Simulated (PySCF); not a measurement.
# C3H9P (trimethylphosphine) at 5 levels

Aim: a comparison of 5 runs (HF/STO-3G, HF/3-21G, B3LYP/6-31G*, PBE0/def2-SVP, wB97X/pcseg-1) of C3H9P (trimethylphosphine). The job is set up through a Python script.

The calculation is run with PySCF 2.14.0.

### 1 The structure to begin with

C3H9P: 13 atoms, total charge 0, spin state singlet. As SMILES, `CP(C)C`. The coordinates come from a PBE0-D4/def2-TZVP relaxation.

Bond lengths: C1–P2 1.839 Å, P2–C3 1.839 Å, P2–C4 1.839 Å, C1–H5 1.092 Å, C1–H6 1.092 Å, C1–H7 1.094 Å, C3–H8 1.094 Å, C3–H9 1.092 Å, C3–H10 1.092 Å, C4–H11 1.092 Å, C4–H12 1.092 Å, C4–H13 1.094 Å. Some angles: C1–P2–C3 99.4°, C1–P2–C4 99.4°, C3–P2–C4 99.4°, P2–C1–H5 109.5°, P2–C1–H6 109.5°, P2–C1–H7 112.3°, P2–C3–H8 112.3°, P2–C3–H9 109.5°, P2–C3–H10 109.5°, P2–C4–H11 109.5°.

### 2 Energy and gradient at HF/STO-3G (run 1)

geometry.xyz

```xyz
13
C3H9P
C     -0.507790     1.424650    -0.580040
P      0.643680    -0.007310    -0.657580
C      1.189840    -0.047290     1.098130
C     -0.581430    -1.378500    -0.620880
H     -1.049120     1.509250    -1.524840
H      0.063540     2.345260    -0.442500
H     -1.231580     1.332100     0.235540
H      0.346870    -0.034330     1.795870
H      1.781570    -0.947920     1.275770
H      1.829630     0.814300     1.301040
H     -0.059240    -2.331710    -0.513300
H     -1.127530    -1.405300    -1.566340
H     -1.298440    -1.273200     0.199130
```

run.py

```python
from pyscf import gto, scf

mol = gto.M(
    atom='geometry.xyz',
    basis='sto-3g',
    max_memory=1860,
    verbose=4,
    charge=0,
    spin=0,
)

hf = scf.RHF(mol)
hf.conv_tol = 1e-10
hf.kernel()
if not hf.converged:
    hf = hf.newton().run(hf.mo_coeff, hf.mo_occ)

energy = hf.e_tot
print(f'total energy: {energy:.8f} hartree')
grad = hf.nuc_grad_method().kernel()
hf.analyze()
```

The run is started by

```sh
$ OMP_NUM_THREADS=1 python run.py
```

The program printed:

```text
PySCF version 2.14.0

[... 63 lines left out ...]
converged SCF energy = -454.402171324249
[... 16 lines left out ...]
Two-electron Energy =                  348.313813136315844
[... 6 lines left out ...]
MO #3   energy= -11.0030167987063  occ= 2
[... 4 lines left out ...]
MO #8   energy= -5.07308592649818  occ= 2
[... 4 lines left out ...]
MO #13  energy= -0.555055346167093 occ= 2
[... 4 lines left out ...]
MO #18  energy= -0.496080494375975 occ= 2
[... 4 lines left out ...]
MO #23  energy= 0.481733944505306  occ= 0
[... 4 lines left out ...]
MO #28  energy= 0.725945964914506  occ= 0
[... 4 lines left out ...]
MO #33  energy= 0.764222668824517  occ= 0
[... 49 lines left out ...]
Dipole moment(X, Y, Z, Debye): -0.29392,  0.00338,  0.30024
```

Wall time 1.7 s (1 thread of Arm Neoverse V2, shared host); peak memory 0.12 GiB.

### 3 Energy and forces at HF/3-21G (run 2)

run.py

```python
import pyscf.grad
from pyscf import gto

mol = gto.M(
    atom=[
    ('C', (-0.507790, 1.424650, -0.580040)),
    ('P', (0.643680, -0.007310, -0.657580)),
    ('C', (1.189840, -0.047290, 1.098130)),
    ('C', (-0.581430, -1.378500, -0.620880)),
    ('H', (-1.049120, 1.509250, -1.524840)),
    ('H', (0.063540, 2.345260, -0.442500)),
    ('H', (-1.231580, 1.332100, 0.235540)),
    ('H', (0.346870, -0.034330, 1.795870)),
    ('H', (1.781570, -0.947920, 1.275770)),
    ('H', (1.829630, 0.814300, 1.301040)),
    ('H', (-0.059240, -2.331710, -0.513300)),
    ('H', (-1.127530, -1.405300, -1.566340)),
    ('H', (-1.298440, -1.273200, 0.199130)),
],
    charge=0,
    verbose=3,
    spin=0,
    max_memory=1860,
    basis='3-21g',
)

mf = mol.RHF()
mf.conv_tol = 1e-10
mf.kernel()
if not mf.converged:
    mf = mf.newton().run(mf.mo_coeff, mf.mo_occ)

etot = mf.e_tot
print(f'total energy: {etot:.8f} hartree')
grad = mf.Gradients().kernel()
mf.analyze()
```

The run is started by

```sh
$ OMP_NUM_THREADS=1 python run.py
```

The program printed:

```text
converged SCF energy = -457.191078340434
[... 11 lines left out ...]
MO #2   energy= -11.1626010062952  occ= 2
[... 6 lines left out ...]
MO #9   energy= -1.03325497210001  occ= 2
[... 6 lines left out ...]
MO #16  energy= -0.550770496049054 occ= 2
[... 6 lines left out ...]
MO #23  energy= 0.225155176345434  occ= 0
[... 6 lines left out ...]
MO #30  energy= 0.372568672460576  occ= 0
[... 6 lines left out ...]
MO #37  energy= 0.845493715918469  occ= 0
[... 6 lines left out ...]
MO #44  energy= 1.17697535211676   occ= 0
[... 6 lines left out ...]
MO #51  energy= 1.37846029128337   occ= 0
[... 6 lines left out ...]
MO #58  energy= 2.25256870837193   occ= 0
[... 14 lines left out ...]
Dipole moment(X, Y, Z, Debye): -0.89820,  0.01023,  0.91758
```

It took 1.9 s on 1 thread of Arm Neoverse V2, shared host; peak memory 0.13 GiB.

Runs 3 to 4 aren't shown in full; the table further down has their settings and results.

### 4 Energy and forces at wB97X/pcseg-1 (run 5)

input.py

```python
# CP(C)C
from pyscf import gto, dft

mol = gto.Mole()
mol.atom = '''
C     -0.507790     1.424650    -0.580040
P      0.643680    -0.007310    -0.657580
C      1.189840    -0.047290     1.098130
C     -0.581430    -1.378500    -0.620880
H     -1.049120     1.509250    -1.524840
H      0.063540     2.345260    -0.442500
H     -1.231580     1.332100     0.235540
H      0.346870    -0.034330     1.795870
H      1.781570    -0.947920     1.275770
H      1.829630     0.814300     1.301040
H     -0.059240    -2.331710    -0.513300
H     -1.127530    -1.405300    -1.566340
H     -1.298440    -1.273200     0.199130
'''
mol.verbose = 4
mol.basis = 'pcseg-1'
mol.max_memory = 1860
mol.build()

mf = dft.RKS(mol)
mf.xc = 'wb97x'
mf.conv_tol = 1e-10
mf.grids.level = 5
mf.kernel()
if not mf.converged:
    mf = mf.newton().run(mf.mo_coeff, mf.mo_occ)

energy = mf.e_tot
print('E = %.10f Eh' % energy)
grad = mf.nuc_grad_method().kernel()
dip = mf.dip_moment()
pop, q = mf.mulliken_pop()
```

The run is started by

```sh
$ OMP_NUM_THREADS=1 python input.py
```

The program printed:

```text
PySCF version 2.14.0

[... 80 lines left out ...]
converged SCF energy = -461.02006235204
[... 13 lines left out ...]
Dipole moment(X, Y, Z, Debye): -0.95788,  0.01091,  0.97854
[... 119 lines left out ...]
charge of   12H =      0.10517
```

Run time: 73 s. Hardware: 1 thread of Arm Neoverse V2, shared host; peak memory 1.1 GiB.

### 5 All runs side by side

```
run                               level  integration grid  energy (Eh)  dipole moment (D)  HOMO energy (eV)  LUMO energy (eV)  wall time
  1                           HF/STO-3G                 –  -454.402171               0.42             -6.94             13.11      1.7 s
  2                            HF/3-21G                 –  -457.191078               1.28             -8.89              6.13      1.9 s
  3  B3LYP/6-31G* (spherical functions)                 5  -461.092984               1.38             -5.92              1.89       31 s
  4                       PBE0/def2-SVP                 5  -460.620299               1.25             -6.24              1.75       43 s
  5                       wB97X/pcseg-1                 5  -461.020062               1.37             -8.66              3.32       73 s
```

### 6 Outcome

| quantity | value |
| --- | --- |
| run 5: total energy | -461.02006 Eh |
| run 5: dipole moment | 1.37 D |
| run 5: HOMO energy | -8.66 eV |
| run 5: LUMO energy | 3.32 eV |
| run 5: HOMO–LUMO gap | 11.97 eV |
| run 5: largest force on an atom | 0.163 eV/Å |

In words: The dipole moment (its size) runs from 0.42 D (HF/STO-3G) to 1.38 D (B3LYP/6-31G*). The two ends differ in method and basis. The HOMO–LUMO gap runs from 7.81 eV (B3LYP/6-31G*) to 20.05 eV (HF/STO-3G). Totals of different functionals can't be ranked against each other. In run 1 the basis is minimal, so the values are rough. All runs together took 2.5 min, the longest 73 s.
